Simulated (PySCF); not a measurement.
Identify the compound

An unknown has the formula C6H12. Its calculated NMR data are:

1H NMR (400 MHz, computed): δ 5.84 (m, 1H), 5.26 (m, 1H), 5.24 (m, 1H), 1.84 (ddt, J = 8.4, 6.5, 1.7 Hz, 2H), 1.36 (sept of t, J = 7.4, 6.5 Hz, 1H), 0.91 (d, J = 7.4 Hz, 6H).

13C{1H} NMR (computed): δ 145.2 (CH), 120.3 (CH2), 46.6 (CH2), 30.3 (CH), 23.9 (CH3, 2C).

Computational details: PBE0-D3(BJ)/def2-SVP structure, couplings computed with B3LYP/pcJ-1 (without the spin–dipole term), GIAO B97-2/pcSseg-1 shieldings, in PySCF 2.14 (one conformer, isolated molecule, rapidly exchanging positions averaged, no relativistic terms).

Scale: 1H (σ = 31.38 ppm), 13C (σ = 183.69 ppm) against TMS (reference shieldings calculated alike).

Task: Which candidate is it?
A. C=C(CC)CC
B. C=CCC(C)C
C. CC(C)C1CC1

Result: B. 

1. The formula gives 1 degree of unsaturation (no ring in the answer).
2. 5 carbon signals for 6 carbons: some carbons are equivalent by symmetry or fast rotation.
3. Carbon types of the structure: 2 × CH, 2 × CH2, 2 × CH3, which accounts for all hydrogens.
4. δC 145.2: alkene CH; an sp2 carbon of a C=C bond.
5. δC 120.3: terminal =CH2 carbon; as expected for a trigonal carbon in a double bond.
6. δC 46.6: allylic sp3 CH2; saturated and bonded to C and H only.
7. δH 5.84: hydrogen on an alkene CH; a vinylic proton, deshielded by the sp2 carbon and the C=C anisotropy.
8. δH 5.26, 5.24: hydrogen on a terminal =CH2 carbon; attached to an sp2 carbon and in the plane of the double bond.
9. The protons at 1.36 and 0.91 share a coupling of 7.4 Hz (vicinal).
10. The protons at 1.84 and 1.36 share a coupling of 6.5 Hz (vicinal).

The others: C=C(CC)CC would give 4 carbon signals, not 5; CC(C)C1CC1 would give 4 carbon signals, not 5.

Splittings below 1 Hz are ignored in the labels, and close J values are merged. Unscaled 3J(H,H) at this level run about 10 % above measured values. Shifts are as computed. Against solution values, carbons near 30 ppm lie about +1 ppm off and those near 130 ppm about +2 ppm. Of 1211 compounds with measured shifts, 218 miss one by over three times the rms of a fit or turn the order of signals round; such compounds aren't used in these exercises. Couplings across =CH–CH2 type bonds come from one rotamer and its mirror image, and can be 1–2 Hz further off. Vicinal H,H couplings across rotating CH2–CH2 and CH–CH2 bonds are estimated from the computed gauche and anti values for equal rotamer populations, (2 J gauche + J anti)/3.

Wall-clock times with 18 atoms in the input: B97-2/pcSseg-1 NMR shielding (3 runs), 15 to 28 s each; B3LYP/pcJ-1 indirect spin-spin coupling, 92 s. They ran on one thread of Arm Neoverse V1 (where recorded). This isn't a like-for-like benchmark. Some hosts were shared, so the times are rough.
